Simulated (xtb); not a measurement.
C4H9 (SMILES [CH2-]C(C)C), charge -1, singlet, geometry from GFN2-xTB. Base run: GFN2-xTB in xtb.

The xtb input:
```
$ xtb mol.xyz --gfn 2 --chrg -1 --uhf 0 --json

# file mol.xyz
13

C      0.00360706     0.07275878     0.35852744
H      0.01413019    -0.02455558     1.49184561
C      0.00197210     1.48905250    -0.21294948
H     -0.87836911     2.02265113     0.26479170
H      0.89409793     2.01789160     0.24792523
C      1.24251803    -0.68650164    -0.13018073
H      1.27251834    -0.67330054    -1.21910898
H      2.14853428    -0.20354655     0.23586489
H      1.24765967    -1.73021109     0.20964392
C     -1.24843893    -0.67981278    -0.10647724
H     -1.29908454    -0.66639513    -1.19463808
H     -1.25271749    -1.72349693     0.23343705
H     -2.14471882    -0.19201806     0.27671870
```

Variants of this job, named by their change:

```csv
change,ΔE vs base (kcal/mol),SCF cycles
base,0.000,10
charge = 1; multiplicity = 1,418.6,12
charge = -2; multiplicity = 2,245.5,11
charge = -1; multiplicity = 3,230.1,11
charge = 0; multiplicity = 2,115.6,9
charge = 0; multiplicity = 4,431.9,13
charge = -1; multiplicity = 5,548.2,12
```

All states are at the same geometry, so the differences are vertical. In GFN-xTB differences between charges lack an empirical shift and aren't ionisation energies, and spin states lack spin polarisation.
